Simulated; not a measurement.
The input, for the program:

```yaml
crystal:
  periodic: [false, false, false]
  atoms:
    - {symbol: Zr, position_ang: [0.050000, 0.030073, -0.501131]}
    - {symbol: O, position_ang: [0.000000, -0.269927, -0.551131]}
    - {symbol: H, position_ang: [0.000000, 0.437138, -1.231323]}
basis:
  gaussian: {orbitals: def2-SVP}
total_charge: 1
magnetization: {spin_polarized: false, initial_magnetization: 2}
hamiltonian: {xc: hf}
output: {forces: true, orbitals: {seedname: orbitals}}
```

```sh
$ dft run in.yaml --threads 1 --pin off --events-out ev --progress --plain --max-ram 2393MiB
```

(1) What does the program do with this input?

Results:

(1) Converged. The input was made wrong on purpose (atoms on top of each other), so the run isn't a sound calculation of what was asked.
```
507 factors; integrals over basis functions are off by at most 4.4e-4 eV
mean field evaluation 1: about -1102.9650 eV, gradient 9.6e1 eV
mean field evaluation 2: about -1103.3465 eV, gradient 9.5e1 eV
mean field evaluation 4: about -1114.3608 eV, gradient 7.4e0 eV
mean field evaluation 8: about -1114.4889 eV, gradient 1.9e-1 eV
mean field evaluation 16: about -1114.0400 eV, gradient 4.2e0 eV
mean field evaluation 32: about -1113.6436 eV, gradient 3.2e-1 eV
a density is far from that of the atoms, so the factors are made again for it
556 factors; integrals over basis functions are off by at most 3.4e-4 eV
mean field evaluation 64: about -1114.4893 eV, gradient 2.2e-5 eV
mean field -1114.48926243 eV, -40.9567249662 hartree, gradient 2.7e-5 eV, S^2 2.000000; 0 other end points of the search recorded, 0 dependent functions left out
the calculation of the forces begins
reference -1114.48926243 eV, -40.9567249662 hartree; 11, 9 occupied and 39, 41 virtual orbitals, 556 factors
Total energy: -1114.48926243 eV, -40.9567249662 hartree
Atom 0 at     0.050000     0.030073    -0.501131 Å, force  2421.907481 14448.497310  2501.702520 eV/Å
Atom 1 at     0.000000    -0.269927    -0.551131 Å, force -2416.041854 -14489.189905 -2422.834703 eV/Å
Atom 2 at     0.000000     0.437138    -1.231323 Å, force    -5.865627    40.692595   -78.867817 eV/Å
Dipole moment:     0.015230     0.091540     0.015077 e Å
```

Cost: the run behind this (3 atoms in its input) took 0.63 s (wall time) on one thread of AMD EPYC 9R45. The host was shared with other jobs. The program was a development build.
